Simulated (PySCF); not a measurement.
Species: C5H10.
InChI=1S/C5H10/c1-4-3-5(4)2/h4-5H,3H2,1-2H3/t4-,5+

The closed-shell ground state was solved at several levels (PySCF, density fitting, gas phase, non-relativistic). Geometry: GFN2-xTB; no solvent, vibrations or thermal averaging.

| level | basis functions | HOMO (eV) | LUMO (eV) | gap (eV) | dipole (D) |
| --- | --- | --- | --- | --- | --- |
| wB97X-D/def2-SVPD | 180 | -9.52 | 2.53 | 12.05 | 0.12 |
| B3LYP/pcJ-1 | 235 | -7.41 | 1.29 | 8.70 | 0.13 |
| PBE0/def2-SVPD | 180 | -7.65 | 0.89 | 8.54 | 0.12 |

(1) Estimate the row for PBE0/pcSseg-1, a basis of 135 functions; the other rows only guide the guess.

(2) Over all these levels, which gives the widest orbital gap and which the narrowest?

(3) How far do the dipole and the HOMO energy spread over the levels?

Results:

(1) HOMO -7.64 eV, LUMO 1.59 eV, gap 9.23 eV, dipole 0.13 D.

(2) wB97X-D/def2-SVPD (range-separated hybrid) has the widest, 12.05 eV, and PBE0/def2-SVPD (global hybrid, 25 % exact exchange) the narrowest, 8.54 eV. The two share the basis. From the narrowest to the widest the HOMO moves by -1.87 eV and the LUMO by +1.64 eV.

(3) The dipole runs from 0.12 to 0.13 D (mean 0.12 D) and the HOMO from -9.52 to -7.41 eV.

Wall time of the runs with 15 atoms in the input: PBE0/pcSseg-1 NMR shielding, 8.5 s; TDDFT PBE0/def2-SVPD, 12 s; TDDFT wB97X-D/def2-SVPD, 21 s; B3LYP/pcJ-1 indirect spin-spin coupling, 28 s. They ran on one thread (processor not recorded). This isn't a like-for-like benchmark.
